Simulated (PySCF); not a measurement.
All of these have the formula C4H8S. Theory: TDDFT CAM-B3LYP/def2-SVPD, vertical, gas phase, core orbitals frozen in the response (PySCF). Geometries: PBE0-D3(BJ)/def2-SVP; one conformer of each isolated species. Triplets are in the Tamm–Dancoff approximation.

A. `C1C(C)(C)S1`
B. `C/C=C/SC`
C. `CCC(C)=S`
D. `CSC1CC1`

Lowest singlet levels (six at most, fewer where fewer were computed) with oscillator strengths:

1. 242 nm (f 0.000); 224 nm (f 0.308); 216 nm (f 0.004); 205 nm (f 0.011); 194 nm (f 0.001); 183 nm (f 0.027); T1 3.65 eV
2. 224 nm (f 0.001); 197 nm (f 0.031); 190 nm (f 0.016); 185 nm (f 0.029); 170 nm (f 0.009); 165 nm (f 0.009); T1 5.11 eV
3. 487 nm (f 0.000); 215 nm (f 0.289); 204 nm (f 0.074); 196 nm (f 0.001); 188 nm (f 0.009); 181 nm (f 0.001); T1 2.09 eV
4. 259 nm (f 0.000); 201 nm (f 0.028); 193 nm (f 0.022); 175 nm (f 0.063); 172 nm (f 0.000); 170 nm (f 0.064); T1 4.38 eV

Question: Which spectrum belongs to which structure?

Answer: 1 = B, 2 = D, 3 = C, 4 = A.
- A: S1 at 4.78 eV, HOMO→LUMO (83%); Löwdin shares by element: HOMO sulfur 75%, carbon 15% or more; LUMO sulfur 50%, carbon 25% or more, hydrogen 5% or more (atoms not listed hold the other 20%); HOMO -7.80 and LUMO 0.98 eV; point group Cs, 2 of its 6 listed states under f = 0.0005.
- B: S1 at 5.12 eV, HOMO→LUMO (63%), HOMO→LUMO+2 (11%), HOMO→LUMO+4 (10%); Löwdin shares by element: HOMO sulfur 46%, carbon 42% or more; LUMO sulfur 52%, hydrogen 16% or more, carbon 15% or more (atoms not listed hold the other 17%); HOMO -7.10 and LUMO 1.26 eV; point group Cs, 1 of its 6 listed states under f = 0.0005.
- C: S1 at 2.55 eV, HOMO→LUMO (99%); S1 has the pattern of n→π* at C=S; HOMO -7.63 and LUMO -0.84 eV.
- D: S1 at 5.53 eV, HOMO→LUMO (62%), HOMO→LUMO+1 (14%); Löwdin shares by element: HOMO sulfur 66%, carbon 24% or more; LUMO sulfur 46%, hydrogen 14% or more, carbon 13% or more (atoms not listed hold the other 27%); HOMO -7.66 and LUMO 1.27 eV.

Time and hardware: 4 timed runs behind this (TDDFT CAM-B3LYP/def2-SVPD; inputs of 13 atoms) needed 34 to 61 s of wall time each, on one thread of Arm Neoverse V1 (where recorded). Some hosts were shared with other jobs.
